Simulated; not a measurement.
in.yaml

```yaml
crystal:
  periodic: [false, false, false]
  atoms:
    - {symbol: Si, position_ang: [0.000000, 0.000000, -3.243397]}
    - {symbol: Mg, position_ang: [0.000000, 0.000000, -0.632802]}
    - {symbol: H, position_ang: [0.000000, 0.000000, 3.876198]}
basis:
  gaussian: {orbitals: def2-SVPD}
magnetization: {spin_polarized: false, initial_magnetization: 1}
correlation: {active_space: {ras: {orbitals: [3, 1, 39], electrons: 7, max_holes: 2, max_particles: 2}, fixed_orbitals: true}}
```

```sh
$ dft run in.yaml --threads 1 --pin off --events-out ev --progress --plain --max-ram 2393MiB
```

The program prints:

```
464 factors; integrals over basis functions are off by at most 4.7e-4 eV
mean field evaluation 1: about -13294.5531 eV, gradient 1.5e1 eV
mean field evaluation 2: about -13294.5630 eV, gradient 1.5e1 eV
mean field evaluation 4: about -13298.1828 eV, gradient 8.8e0 eV
mean field evaluation 8: about -13299.2564 eV, gradient 2.0e0 eV
mean field evaluation 16: about -13299.3098 eV, gradient 1.5e-3 eV
mean field evaluation 32: about -13289.1579 eV, gradient 2.7e1 eV
mean field evaluation 64: about -13297.9963 eV, gradient 4.2e-6 eV
mean field evaluation 96: about -13299.2787 eV, gradient 1.2e0 eV
mean field evaluation 128: about -13293.6640 eV, gradient 1.2e1 eV
mean field evaluation 160: about -13298.7722 eV, gradient 6.6e0 eV
mean field -13299.30982763 eV, -488.7406215693 hartree, gradient 9.4e-6 eV, S^2 0.750000; 10 other end points of the search recorded, 0 dependent functions left out
reference -13299.30982763 eV, -488.7406215693 hartree; 14, 13 occupied and 39, 40 virtual orbitals, 464 factors
state -13302.63438505 eV, -488.8627968012 hartree
Total energy: -13302.63438505 eV, -488.8627968012 hartree
```

Natural occupations: 1.9436 1.8970 1.8724 0.9999 0.0933 0.0576 0.0423 0.0162 0.0147 0.0146 0.0121 0.0109 0.0048 0.0043 0.0033 0.0031 0.0017 0.0016 0.0016 0.0010 0.0010 0.0006 0.0005 0.0004.

Ran on 1 thread of Arm Neoverse V1, shared host: 2.6 s wall, 0.22 GiB peak host memory.
